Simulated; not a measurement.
`COC(O)(O)S` and `CC(O)(O)S` differ in one atom or group.

PBE0-D4/def2-TZVP geometries, multiplicity 1. Each molecule was computed in one conformer, which needn't be the lowest.

| property | `COC(O)(O)S` |
| --- | --- |
| HOMO–LUMO gap (PBE0/def2-TZVPP) / eV | 7.40 |
| size of the dipole moment (ωB97M-V/def2-TZVPP) / D | 0.80 |
| HOMO energy (PBE/def2-TZVPP) / eV | -5.89 |
| HOMO–LUMO gap (ωB97M-V/def2-TZVPP) / eV | 11.48 |
| zero-point energy (PBE0-D4/def2-TZVP) / kJ/mol | 232.6 |
| HOMO energy (ωB97M-V/def2-TZVPP) / eV | -9.49 |

Task: What does the change do to each property? (An estimate is asked.)

Result: The calculation gave: 
```
                                          property  `CC(O)(O)S`  shift
              HOMO–LUMO gap (PBE0/def2-TZVPP) / eV         7.44   0.04
size of the dipole moment (ωB97M-V/def2-TZVPP) / D         1.66   0.86
                 HOMO energy (PBE/def2-TZVPP) / eV        -5.83   0.06
           HOMO–LUMO gap (ωB97M-V/def2-TZVPP) / eV        11.47  -0.01
    zero-point energy (PBE0-D4/def2-TZVP) / kJ/mol        220.0  -12.6
             HOMO energy (ωB97M-V/def2-TZVPP) / eV        -9.37   0.12
```

The zero-point energy changes by -12.6 kJ/mol with -3 modes. Dipoles are sizes alone; their direction can turn.

Positive LUMOs are unbound, so they and the gaps depend on the basis.

Wall times of runs on species here (11 to 12 atoms): PBE0-D4/def2-TZVPP single point (2 runs), 3 to 4.8 s each; PBE0-D4/def2-TZVP vibrational analysis (2 runs), 2.5 to 5.1 min each. They ran on 4 threads of Arm Neoverse V1 or Intel Xeon at 2.8 GHz (where recorded). Some hosts were shared with other jobs. The program was a development build.
